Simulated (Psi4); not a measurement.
**PNH4 (SMILES N=[PH3]) at B3LYP/cc-pVDZ (sweep point 1)**

What is the vertical singlet–triplet gap of PNH4 at B3LYP/cc-pVDZ (sweep point 1)? The job is set up through a Python script.

The calculation is run with Psi4 1.11.

**1. The molecule**

The species is PNH4 (6 atoms), meant as a singlet with charge 0. As SMILES, `N=[PH3]`. The coordinates come from a GFN2-xTB relaxation.

Bond lengths: N1–P2 1.541 Å, N1–H3 1.008 Å, P2–H4 1.400 Å, P2–H5 1.400 Å, P2–H6 1.376 Å. Angles: N1–P2–H4 122.7°, N1–P2–H5 122.7°, N1–P2–H6 107.3°, P2–N1–H3 115.5°, H4–P2–H5 97.9°, H4–P2–H6 101.3°, H5–P2–H6 101.2°.

**2. The energy at B3LYP/cc-pVDZ (sweep point 1)**

File h4np.py:

```python
import psi4

psi4.set_memory('1600 MB')
psi4.set_num_threads(1)
psi4.set_output_file('psi4.out', False)

geom = psi4.geometry("""
0 1
N      0.614450    -0.712610     0.868100
P     -0.156770     0.225050    -0.081540
H      1.035260    -1.519270     0.433750
H     -1.299680    -0.179570    -0.781270
H      0.465280     0.930830    -1.118320
H     -0.658550     1.255570     0.679280
symmetry c1
""")

options = {'basis': 'cc-pVDZ', 'reference': 'rks', 'puream': True, 'scf_type': 'pk', 'dft_radial_points': 99, 'dft_spherical_points': 590}
psi4.set_options(options)

e, wfn = psi4.energy('b3lyp', return_wfn=True)
print(f'total energy {e:.8f} hartree = {e * 27.211386:.5f} eV')
```

Started as:

```sh
python h4np.py
```

psi4.out:

```text
[...]
  Running in c1 symmetry.
[...]
  Nuclear repulsion =   66.191009531758780
[...]
  Multiplicity = 1
[...]
  Nalpha       = 13
  Nbeta        = 13
[...]
    Number of basis functions: 52
[...]
   @RKS iter   1:  -398.16017628709648    2.02647e-01   1.54057e-02 ADIIS/DIIS
[...]
   @RKS iter   9:  -398.45914122033383   -2.84473e-09   1.75677e-07 DIIS
[...]
    Orbital Energies [Eh]
    ---------------------
    Doubly Occupied:
       1A    -77.150643     2A    -14.261774     3A     -6.616479
       4A     -4.778512     5A     -4.777731     6A     -4.777015
       7A     -0.839796     8A     -0.640380     9A     -0.464329
      10A     -0.425554    11A     -0.408746    12A     -0.260191
      13A     -0.224541
[...]
  @RKS Final Energy:  -398.45914122033383
   => Energetics <=
    Nuclear Repulsion Energy =             66.1910095317587803
    One-Electron Energy =                -679.7829957869664668
    Two-Electron Energy =                 240.7348694705287642
    DFT Exchange-Correlation Energy =     -25.6020244356549860
    Empirical Dispersion Energy =           0.0000000000000000
    VV10 Nonlocal Energy =                  0.0000000000000000
    Total Energy =                       -398.4591412203338336
[...]
 Multipole Moments:
 ------------------------------------------------------------------------------------
     Multipole            Electronic (a.u.)      Nuclear  (a.u.)        Total (a.u.)
 ------------------------------------------------------------------------------------
 L = 1.  Multiply by 2.5417464519 to convert [e a0] to [Debye]
 Dipole X            :          0.1052116           -0.4762264           -0.3710148
 Dipole Y            :         -0.0763975            0.3972499            0.3208524
 Dipole Z            :          0.3012629           -1.1746566           -0.8733937
 Magnitude           :                                                    1.0017059
[...]
```

On the terminal:

```text
total energy -398.45914122 hartree = -10842.62550 eV
```

Wall time 8.1 s (1 thread of Intel Xeon 6975P-C (Granite Rapids), shared host); peak memory 0.83 GiB.

**3. The triplet**

File run.py:

```python
import psi4

psi4.set_memory('1600 MB')
psi4.set_num_threads(1)
psi4.core.set_output_file('psi4.out', False)

geom = psi4.geometry("""
0 3
N      0.614450    -0.712610     0.868100
P     -0.156770     0.225050    -0.081540
H      1.035260    -1.519270     0.433750
H     -1.299680    -0.179570    -0.781270
H      0.465280     0.930830    -1.118320
H     -0.658550     1.255570     0.679280
units angstrom
symmetry c1
""")

options = {'reference': 'uks', 'puream': True, 'scf_type': 'pk', 'dft_radial_points': 99, 'dft_spherical_points': 590, 'maxiter': 150}
psi4.set_options(options)

result = psi4.energy("b3lyp/cc-pVDZ", molecule=geom)
print(f'b3lyp/cc-pVDZ energy: {result:.10f} Eh')
```

Started as:

```sh
python run.py
```

psi4.out:

```text
[...]
  Running in c1 symmetry.
[...]
  Nuclear repulsion =   66.191009531758780
[...]
  Multiplicity = 3
[...]
  Nalpha       = 14
  Nbeta        = 12
[...]
    Number of basis functions: 52
[...]
   @UKS iter   1:  -398.07685939648741    2.85963e-01   1.17440e-02 DIIS/ADIIS
[...]
   @UKS iter  11:  -398.26876745743016   -4.81548e-08   5.21783e-07 DIIS
[...]
   @S^2 Observed:                2.005096023E+00
[...]
    Orbital Energies [Eh]
    ---------------------
    Alpha Occupied:
       1A    -77.139592     2A    -14.345237     3A     -6.607527
       4A     -4.769933     5A     -4.769040     6A     -4.766863
       7A     -0.921095     8A     -0.659551     9A     -0.508957
      10A     -0.445405    11A     -0.427115    12A     -0.328676
      13A     -0.328169    14A     -0.043499
    Alpha Virtual:
      15A      0.041120    16A      0.058702    17A      0.063922
      18A      0.109337    19A      0.288145    20A      0.292569
      21A      0.368049    22A      0.419772    23A      0.432087
      24A      0.480085    25A      0.483530    26A      0.509967
[...]
  @UKS Final Energy:  -398.26876745743016
   => Energetics <=
    Nuclear Repulsion Energy =             66.1910095317587803
    One-Electron Energy =                -679.1366637840635576
    Two-Electron Energy =                 240.2560996260397133
    DFT Exchange-Correlation Energy =     -25.5792128311651190
    Empirical Dispersion Energy =           0.0000000000000000
    VV10 Nonlocal Energy =                  0.0000000000000000
    Total Energy =                       -398.2687674574301582
[...]
 Multipole Moments:
 ------------------------------------------------------------------------------------
     Multipole            Electronic (a.u.)      Nuclear  (a.u.)        Total (a.u.)
 ------------------------------------------------------------------------------------
 L = 1.  Multiply by 2.5417464519 to convert [e a0] to [Debye]
 Dipole X            :          0.3859713           -0.4762264           -0.0902551
 Dipole Y            :         -0.3234867            0.3972499            0.0737632
 Dipole Z            :          0.9560727           -1.1746566           -0.2185839
 Magnitude           :                                                    0.2477214
[...]
```

Standard output:

```text
b3lyp/cc-pVDZ energy: -398.2687674574 Eh
```

It took 11 s on 1 thread of Intel Xeon 6975P-C (Granite Rapids), shared host; peak memory 0.82 GiB.

**4. Results**

At B3LYP/cc-pVDZ (sweep point 1):

| quantity | value |
| --- | --- |
| singlet: total energy | -398.45914 Eh |
| singlet: dipole moment | 2.55 D |
| singlet: HOMO energy | -6.11 eV |
| singlet: LUMO energy | 0.96 eV |
| singlet: HOMO–LUMO gap | 7.07 eV |
| triplet: total energy | -398.26877 Eh |
| triplet: dipole moment | 0.63 D |
| triplet: HOMO energy (highest over α and β) | -1.18 eV |
| triplet: ⟨S²⟩ | 2.005 |
| vertical energy of the triplet above the singlet | 5.180 eV |

In words: At this shape the triplet lies 5.18 eV (119 kcal/mol) above the singlet.
